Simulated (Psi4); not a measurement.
# SO2 (sulfur dioxide): B2PLYP/may-cc-pVTZ (density fitting, density fitting for correlation, sweep point 7)

Aim: the vertical ionisation energy of SO2 (sulfur dioxide) at B2PLYP/may-cc-pVTZ (density fitting, density fitting for correlation, sweep point 7), from 2 runs. 

The calculation is run with Psi4 1.11.

### Step 1. The structure to begin with

SO2 has 3 atoms, charge 0, and is taken as a singlet. As SMILES, `O=S=O`. The coordinates come from a PBE0-D4/def2-TZVP relaxation.

Bond lengths: O1–S2 1.431 Å, S2–O3 1.431 Å. Angles: O1–S2–O3 118.9°.

### Step 2. The energy at B2PLYP/may-cc-pVTZ (density fitting, density fitting for correlation, sweep point 7)

The input, input.inp:

```
memory 1600 mb

molecule m {
  0 1
  O     -1.84138693     1.22057410    -0.86834805
  S      0.50931899     0.67535032     0.35298194
  O      1.33206795    -1.89592443     0.51536611
  units bohr
  symmetry c1
}

set {
  reference rks
  puream true
  scf_type df
  dft_radial_points 99
  dft_spherical_points 590
  num_frozen_docc 7
}

e = energy('b2plyp/may-cc-pVTZ')
```

On the command line:

```console
psi4 -i input.inp -o input.out -n 1
```

input.out:

```text
[...]
  Running in c1 symmetry.
[...]
  Nuclear repulsion =  108.393821819493866
[...]
  Multiplicity = 1
[...]
  Nalpha       = 16
  Nbeta        = 16
[...]
    Number of basis functions: 106
[...]
   @DF-RKS iter   1:  -548.07831562633714    4.66781e-02   6.82796e-03 ADIIS/DIIS
[...]
   @DF-RKS iter   8:  -548.26366516693645   -1.51317e-08   2.92773e-07 DIIS
[...]
    Orbital Energies [Eh]
    ---------------------
    Doubly Occupied:
       1A    -90.381182     2A    -19.794272     3A    -19.794252
       4A     -8.551516     5A     -6.398817     6A     -6.397119
       7A     -6.393662     8A     -1.306287     9A     -1.206963
      10A     -0.740674    11A     -0.586274    12A     -0.584415
      13A     -0.574744    14A     -0.443325    15A     -0.442951
      16A     -0.407297
[...]
  @DF-RKS Final Energy:  -548.26366516693645
   => Energetics <=
    Nuclear Repulsion Energy =            108.3938218194938656
    One-Electron Energy =                -970.6500919598798873
    Two-Electron Energy =                 334.4684805439902107
    DFT Exchange-Correlation Energy =     -20.4758755705406053
    Empirical Dispersion Energy =           0.0000000000000000
    VV10 Nonlocal Energy =                  0.0000000000000000
    Total Energy =                       -548.2636651669364483
[...]
 Multipole Moments:
 ------------------------------------------------------------------------------------
     Multipole            Electronic (a.u.)      Nuclear  (a.u.)        Total (a.u.)
 ------------------------------------------------------------------------------------
 L = 1.  Multiply by 2.5417464519 to convert [e a0] to [Debye]
 Dipole X            :          0.5065342            0.0041056            0.5106398
 Dipole Y            :          0.5578788            0.0045215            0.5624003
 Dipole Z            :          0.0000000           -0.0000000            0.0000000
 Magnitude           :                                                    0.7596361
[...]
```

Wall time 8.4 s (1 thread of Intel Xeon at 2.70GHz, shared host); peak memory 0.79 GiB.

### Step 3. The doublet cation, same level

The input, job.dat:

```
memory 1.6 GB

molecule molecule1 {
  1 2
  O     -1.84138693     1.22057410    -0.86834805
  S      0.50931899     0.67535032     0.35298194
  O      1.33206795    -1.89592443     0.51536611
  units au
  symmetry c1
}

set {
  reference uks
  puream true
  scf_type df
  dft_radial_points 99
  dft_spherical_points 590
  num_frozen_docc 7
  maxiter 100
}

result, w = energy('b2plyp/may-cc-pVTZ', return_wfn=True)
print_variables()
```

On the command line:

```console
psi4 -n 1 job.dat job.out
```

job.out:

```text
[...]
  Running in c1 symmetry.
[...]
  Nuclear repulsion =  108.393821819493866
[...]
  Multiplicity = 2
[...]
  Nalpha       = 16
  Nbeta        = 15
[...]
    Number of basis functions: 106
[...]
   @DF-UKS iter   1:  -547.59875669097642    5.26237e-01   6.47220e-03 DIIS/ADIIS
[...]
   @DF-UKS iter  11:  -547.81069124019507   -6.53957e-08   6.71195e-07 DIIS
[...]
   @S^2 Observed:                7.775676689E-01
[...]
    Orbital Energies [Eh]
    ---------------------
    Alpha Occupied:
       1A    -90.734746     2A    -20.162921     3A    -20.162902
       4A     -8.904509     5A     -6.750840     6A     -6.750704
       7A     -6.747171     8A     -1.656480     9A     -1.562333
      10A     -1.085707    11A     -0.936622    12A     -0.919652
      13A     -0.898339    14A     -0.786917    15A     -0.775717
      16A     -0.775257
    Alpha Virtual:
      17A     -0.398184    18A     -0.204043    19A     -0.178473
      20A     -0.138006    21A     -0.106240    22A     -0.082309
      23A     -0.064228    24A     -0.025120    25A     -0.021764
[...]
  @DF-UKS Final Energy:  -547.81069124019507
   => Energetics <=
    Nuclear Repulsion Energy =            108.3938218194938656
    One-Electron Energy =                -959.7956672383128307
    Two-Electron Energy =                 323.8778447593489318
    DFT Exchange-Correlation Energy =     -20.2866905807250539
    Empirical Dispersion Energy =           0.0000000000000000
    VV10 Nonlocal Energy =                  0.0000000000000000
    Total Energy =                       -547.8106912401950694
[...]
 Multipole Moments:
 ------------------------------------------------------------------------------------
     Multipole            Electronic (a.u.)      Nuclear  (a.u.)        Total (a.u.)
 ------------------------------------------------------------------------------------
 L = 1.  Multiply by 2.5417464519 to convert [e a0] to [Debye]
 Dipole X            :          0.5024575            0.0041056            0.5065631
 Dipole Y            :          0.5533518            0.0045215            0.5578733
 Dipole Z            :          0.0000000           -0.0000000            0.0000000
 Magnitude           :                                                    0.7535441
[...]
```

Wall time 14 s (1 thread of Intel Xeon at 2.70GHz, shared host); peak memory 0.79 GiB.

### Step 4. Summary of results

At B2PLYP/may-cc-pVTZ (density fitting, density fitting for correlation, sweep point 7), 7 core orbitals frozen:

| quantity | value |
| --- | --- |
| singlet SO2: total energy | -548.48460 Eh |
| singlet SO2: HOMO energy (SCF part's orbitals) | -11.08 eV |
| singlet SO2: LUMO energy (SCF part's orbitals) | -2.15 eV |
| singlet SO2: HOMO–LUMO gap (SCF part's orbitals) | 8.93 eV |
| doublet cation: total energy | -548.03281 Eh |
| doublet cation: HOMO energy (SCF part's orbitals) (highest over α and β) | -19.79 eV |
| doublet cation: LUMO energy (SCF part's orbitals) (lowest over α and β) | -13.59 eV |
| doublet cation: ⟨S²⟩ | 0.778 |
| vertical ionisation energy (to the doublet cation) | 12.294 eV |

**Reading.** Removing an electron at fixed nuclei costs 12.29 eV (1186 kJ/mol). The negative HOMO energy of the first species, 11.08 eV, lies 1.21 eV below that difference.
